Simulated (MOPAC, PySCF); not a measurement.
System: H2Si, triplet (an excited state: the ground state is a singlet): symmetric bend, bond length relaxed. Scanned: H-Si-H angle. Other coordinates (Si-H bond length) were minimised at PBE0/def2-TZVP.

Levels: PM7, unrestricted, heats of formation (MOPAC); UHF/3-21G = unrestricted Hartree-Fock/3-21G (PySCF); UKS-LDA (SVWN5)/6-31G* = PySCF with unrestricted LDA (SVWN5)/6-31G*, spherical d; CCSD(T) on UHF/cc-pVTZ, 5 core orbitals frozen (PySCF).

Energies relative to the lowest point of each profile, in kJ/mol; the last columns give the difference from CCSD(T):

```csv
a / °,PM7,UHF/3-21G,UKS-LDA (SVWN5)/6-31G*,CCSD(T),PM7 − CCSD(T),UHF/3-21G − CCSD(T),UKS-LDA (SVWN5)/6-31G* − CCSD(T)
180,0.0,92.0,81.9,100.6,-100.6,-8.6,-18.7
172,0.5,86.5,77.1,92.7,-92.2,-6.2,-15.6
164,1.8,72.3,64.4,74.5,-72.7,-2.2,-10.1
156,3.1,53.8,47.9,53.7,-50.7,0.1,-5.8
148,4.3,35.3,31.5,34.6,-30.3,0.7,-3.1
140,6.2,19.4,17.5,18.9,-12.7,0.5,-1.5
132,9.5,7.7,7.1,7.5,1.9,0.1,-0.5
124,14.9,1.0,1.1,1.1,13.8,-0.1,0.0
116,23.2,0.0,0.0,0.0,23.2,0.0,0.0
108,35.0,5.4,4.4,4.8,30.2,0.6,-0.4
100,50.7,17.8,14.9,16.2,34.6,1.7,-1.2
92,70.7,38.2,32.2,34.7,36.1,3.5,-2.4
84,94.8,67.4,57.1,61.0,33.8,6.4,-3.8
76,—,106.5,90.7,95.7,—,10.7,-5.0
68,—,156.4,133.9,139.6,—,16.8,-5.7
```

PM7 is furthest from CCSD(T) at 180 (-100.6 kJ/mol, below); its mean absolute difference over the points is 41.0 kJ/mol.

UHF/3-21G is furthest from CCSD(T) at 68 (16.8 kJ/mol, above); its mean absolute difference over the points is 3.9 kJ/mol.

UKS-LDA (SVWN5)/6-31G* is furthest from CCSD(T) at 180 (-18.7 kJ/mol, below); its mean absolute difference over the points is 4.9 kJ/mol.

Dashes: no converged value, or the column stops at the first point that the program doubted or that broke a chosen test of continuity, which isn't proof of a fault.

The scan ran from 180.0 to 60.0; beyond the range shown the relaxed coordinates jump or full CI changes its symmetry label.
